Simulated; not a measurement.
Rock-salt MgSe, treated with PBE (plane waves, PAW).

Settings: plane-wave cutoff 500 eV, 8×8×1 k mesh (along the axes of the cell as run), gaussian smearing 0.02 eV, scalar-relativistic PAW data made under PBE.

**Question.** What does this level give for the surface energy of the (100) face and ionisation potential of the slab?

**Answer.** 
- surface energy of the (100) face: 0.31 J/m²
- ionisation potential of the slab: 5.30 eV

The slab of 12 atoms is relaxed and unreconstructed.

Static lattice: no zero-point or thermal effects.

The program is a code for electronic structure.
